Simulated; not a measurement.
Total energies of the cluster C4⁻ (the lowest doublet isomer of a short search) from the program at r2SCAN-D4/def2-TZVPD, gas phase (1 Eh = 27.2114 eV = 2625.5 kJ/mol). The reference geometry is relaxed at PBE-D4/def2-TZVPD.

Cartesian coordinates in Å:
```
C -0.1136 -0.1356 0.6456
C 0.3317 0.3957 -1.8845
C -0.3317 -0.3958 1.8845
C 0.1136 0.1356 -0.6456
```

| state | geometry | energy (Eh) |
| --- | --- | --- |
| charge -1 doublet | reference | -152.18898 |
| charge 0 triplet | reference | -152.04870 |
| charge -1 quartet | relaxed at PBE-D4/def2-TZVPD | -152.08767 |

Q: Work out the vertical ionisation energy to the triplet.

A: E(charge 0 triplet) − E(charge -1 doublet) = -152.04870 − (-152.18898) = 0.14028 Eh = 3.82 eV. For comparison, −ε of the highest occupied level of the spin that leaves is 0.90 eV at this level, 2.92 eV less.

Q: Which of the charge -1 states is lowest, and how far above it are the others?

A: The doublet. quartet: -152.08767 − (-152.18898) = 0.10131 Eh = 266.0 kJ/mol.

At r2SCAN-D4/def2-TZVPD the highest occupied level of the charge -1 quartet lies above zero (up to 1.76 eV). The electron is either unbound and held by the finite basis, or the level is raised by self-interaction error.

The structure comes from a short search, and lower isomers may exist.

Run times: 3 timed runs behind this (r2SCAN-D4/def2-TZVPD single point; inputs of 4 atoms) took 2.6 to 21 s of wall time each, on 4 threads of Arm Neoverse V1. Launch command: `dft run in.yaml --threads 4 --pin off --events-out ev --progress --plain --max-ram 3916MiB`. The hosts were shared, so the times are rough. The program was a development build.
